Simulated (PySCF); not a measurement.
# AlHCl2 (SMILES [H][Al]([Cl])[Cl]) at QCISD(T)/STO-6G

Aim: the energy change on altering one bond length of AlHCl2 at QCISD(T)/STO-6G, from 2 runs. 

Program for the calculation: PySCF 2.14.0.

11 further runs of the same task are left out: 11 set aside as unsound or not needed.

## (1) The structure to begin with

The species is AlHCl2 (4 atoms), meant as a singlet with charge 0. SMILES: `[H][Al]([Cl])[Cl]`. The shape comes from GFN2-xTB, which is rough for such elements, and wasn't checked as a minimum.

Bond lengths: Al1–Cl2 2.022 Å, Al1–Cl3 2.023 Å, Al1–H4 1.522 Å. Angles: Cl2–Al1–Cl3 124.1°, Cl2–Al1–H4 118.0°, Cl3–Al1–H4 117.9°.

## (2) A single-point energy at QCISD(T)/STO-6G

Input file run.py:

```python
from pyscf import gto, scf, cc

molecule = gto.M(
    atom='Al -0.047750 -0.080660 -0.000420; Cl 1.971850 -0.182600 0.014280; Cl -1.095680 1.649890 -0.015830; H -0.828410 -1.386630 0.001980',
    max_memory=1860,
    verbose=3,
    basis='sto-6g',
    charge=0,
)

calc0 = scf.RHF(molecule)
calc0.conv_tol = 1e-10
calc0.kernel()
if not calc0.converged:
    calc0 = calc0.newton().run(calc0.mo_coeff, calc0.mo_occ)

mycc = cc.QCISD(calc0, frozen=15)
mycc.kernel()
e_t = mycc.qcisd_t()
e_tot = mycc.e_tot + e_t
print('E = %.10f Eh' % e_tot)
```

Run with:

```
OMP_NUM_THREADS=1 python run.py
```

The program printed:

```text
converged SCF energy = -1157.71690141536
E(QCISD) = -1157.7584336245  E_corr = -0.04153220913963607
QCISD(T) correction = -0.000932656914735147
E = -1157.7593662814 Eh
```

It took 1 s on 1 thread of Arm Neoverse V2, shared host; peak memory 0.1 GiB.

## (3) The distorted shape, same level

Input file run.py:

```python
from pyscf import gto, scf, cc

mol = gto.Mole()
mol.atom = 'Al 0.108376 0.180523 -0.000900; Cl 2.127976 0.078583 0.013800; Cl -0.939554 1.911073 -0.016310; H -0.828410 -1.386630 0.001980'
mol.max_memory = 1860
mol.verbose = 3
mol.basis = 'sto-6g'
mol.spin = 0
mol.build()

mf = scf.RHF(mol)
mf.conv_tol = 1e-10
mf.kernel()
if not mf.converged:
    mf = mf.newton().run(mf.mo_coeff, mf.mo_occ)

mycc = cc.QCISD(mf, frozen=15)
mycc.kernel()
e_t = mycc.qcisd_t()
energy = mycc.e_tot + e_t
print(f'total energy: {energy:.8f} hartree')
```

Run with:

```
OMP_NUM_THREADS=1 python run.py
```

The program printed:

```text
converged SCF energy = -1157.67346522222
E(QCISD) = -1157.725917739138  E_corr = -0.05245251692104577
QCISD(T) correction = -0.00108984025748251
total energy: -1157.72700758 hartree
```

Wall time 1 s (1 thread of Arm Neoverse V2, shared host); peak memory 0.1 GiB.

## (4) Results

At QCISD(T)/STO-6G, 15 core orbitals frozen:

| quantity | value |
| --- | --- |
| first shape: total energy | -1157.75937 Eh |
| first shape: dipole moment (Hartree–Fock density) | 2.04 D |
| first shape: HOMO energy (Hartree–Fock orbitals) | -10.43 eV |
| first shape: LUMO energy (Hartree–Fock orbitals) | 7.06 eV |
| first shape: HOMO–LUMO gap (Hartree–Fock orbitals) | 17.49 eV |
| first shape: correlation energy (15 core orbitals frozen) | -42.5 mEh |
| first shape: (T) correction | -0.93 mEh |
| first shape: T1 diagnostic | 0.008 |
| distorted shape: total energy | -1157.72701 Eh |
| distorted shape: dipole moment (Hartree–Fock density) | 1.75 D |
| distorted shape: HOMO energy (Hartree–Fock orbitals) | -9.69 eV |
| distorted shape: LUMO energy (Hartree–Fock orbitals) | 7.01 eV |
| distorted shape: HOMO–LUMO gap (Hartree–Fock orbitals) | 16.70 eV |
| distorted shape: correlation energy (15 core orbitals frozen) | -53.5 mEh |
| distorted shape: (T) correction | -1.09 mEh |
| distorted shape: T1 diagnostic | 0.008 |
| energy change with the Al1–H4 bond stretched from 1.522 to 1.826 Å | 0.881 eV |

**Reading.** With the Al1–H4 bond stretched from 1.522 to 1.826 Å the energy rises by 0.88 eV (85.0 kJ/mol). The first shape isn't relaxed at this level, so the change isn't measured from a minimum. The minimal basis adds a large error of its own. Mulliken charges (first shape) of the mean-field density run from -0.47 on Cl3 to +1.17 on Al1; they depend strongly on the basis. The triples (first shape) make up 2.2 % of the correlation energy. Mulliken charges (distorted shape) of the mean-field density run from -0.46 on Cl3 to +1.14 on Al1; they depend strongly on the basis. The triples (distorted shape) make up 2.0 % of the correlation energy.
